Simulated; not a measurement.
Input (CCSD(T)/aug-cc-pVDZ):

Input:
```yaml
crystal:
  periodic: [false, false, false]
  atoms:
    - {symbol: C, position_ang: [-0.01154166, -0.76556749, 0.93697059]}
    - {symbol: C, position_ang: [-0.00055164, 0.59711357, 0.84098915]}
    - {symbol: C, position_ang: [-0.00224906, -0.80264408, -0.63844868]}
    - {symbol: C, position_ang: [0.00981811, 0.75689114, -0.66431055]}
    - {symbol: H, position_ang: [0.00073468, 1.37849926, 1.61112035]}
    - {symbol: H, position_ang: [-0.88855296, -1.26186408, -1.10165642]}
    - {symbol: H, position_ang: [0.88250307, -1.27538941, -1.09089155]}
    - {symbol: H, position_ang: [0.90183037, 1.21523446, -1.12950488]}
    - {symbol: H, position_ang: [-0.86936967, 1.22876090, -1.14027063]}
basis:
  gaussian:
    orbitals: aug-cc-pVDZ
total_charge: -1
magnetization: {spin_polarized: false}
correlation: {method: ccsd_t, electrons: outside_noble_gas}
output: {forces: true}
```

Output:

```
Functional definition: HF
integrals: 0.33 GiB planned
1375 factors; integrals over basis functions are off by at most 5.2e-4 eV
mean field: 0.51 GiB planned
mean field evaluation 1: about -4194.9697 eV, gradient 2.6e1 eV
mean field evaluation 2: about -4194.9699 eV, gradient 2.6e1 eV
mean field evaluation 4: about -4197.3975 eV, gradient 4.4e0 eV
mean field evaluation 8: about -4197.4748 eV, gradient 3.6e-2 eV
mean field evaluation 16: about -4197.3976 eV, gradient 4.4e0 eV
mean field -4197.47484100 eV, -154.2543552560 hartree, gradient 1.2e-6 eV, S^2 0.000000; 0 other end points of the search recorded, 0 dependent functions left out
4 core orbitals not correlated
reference -4197.47484100 eV, -154.2543552560 hartree; 11, 11 occupied and 122, 122 virtual orbitals, 1375 factors
densities: 1.88 GiB planned
second order -15.65344058 eV of doubles, -0.00000000 eV of singles
coupled cluster: 0.99 GiB planned
cycle   1  -16.09526394 eV  change   -4.4e-1 eV  update   1.0e-1
cycle   2  -16.54629075 eV  change   -4.5e-1 eV  update   3.3e-2
cycle   3  -16.66310393 eV  change   -1.2e-1 eV  update   2.1e-2
cycle   4  -16.66639054 eV  change   -3.3e-3 eV  update   8.5e-3
cycle   5  -16.66280552 eV  change    3.6e-3 eV  update   6.0e-3
cycle   6  -16.66356883 eV  change   -7.6e-4 eV  update   2.9e-3
cycle   7  -16.66341317 eV  change    1.6e-4 eV  update   1.3e-3
cycle   8  -16.66293725 eV  change    4.8e-4 eV  update   6.3e-4
cycle   9  -16.66295893 eV  change   -2.2e-5 eV  update   2.7e-4
cycle  10  -16.66311130 eV  change   -1.5e-4 eV  update   1.1e-4
cycle  11  -16.66299958 eV  change    1.1e-4 eV  update   6.3e-5
cycle  12  -16.66303367 eV  change   -3.4e-5 eV  update   3.3e-5
cycle  13  -16.66302509 eV  change    8.6e-6 eV  update   1.6e-5
cycle  14  -16.66302755 eV  change   -2.5e-6 eV  update   1.0e-5
cycle  15  -16.66303625 eV  change   -8.7e-6 eV  update   4.7e-6
perturbative correction -0.74126980 eV, -0.0272411627 hartree
the calculation of the forces begins
Total energy: -4214.87914704 eV, -154.8939517062 hartree
Atom 0 at    -0.011542    -0.765567     0.936971 Å, force    -0.013065    -1.390047     0.402915 eV/Å
Atom 1 at    -0.000552     0.597114     0.840989 Å, force     0.007386     1.194903     0.286179 eV/Å
Atom 2 at    -0.002249    -0.802644    -0.638449 Å, force    -0.000908    -0.214137    -0.119600 eV/Å
Atom 3 at     0.009818     0.756891    -0.664311 Å, force     0.003354     0.176955    -0.329457 eV/Å
Atom 4 at     0.000735     1.378499     1.611120 Å, force     0.000292     0.301792     0.331165 eV/Å
Atom 5 at    -0.888553    -1.261864    -1.101656 Å, force    -0.365995    -0.174016    -0.163924 eV/Å
Atom 6 at     0.882503    -1.275389    -1.090892 Å, force     0.365260    -0.179600    -0.159479 eV/Å
Atom 7 at     0.901830     1.215234    -1.129505 Å, force     0.337586     0.139511    -0.121859 eV/Å
Atom 8 at    -0.869370     1.228761    -1.140271 Å, force    -0.333910     0.144639    -0.125940 eV/Å
Dipole moment:     0.010706     0.665235    -0.925546 e Å
```

It need not be the lowest isomer of its formula. Whether it binds its extra electron was not tested at this geometry.
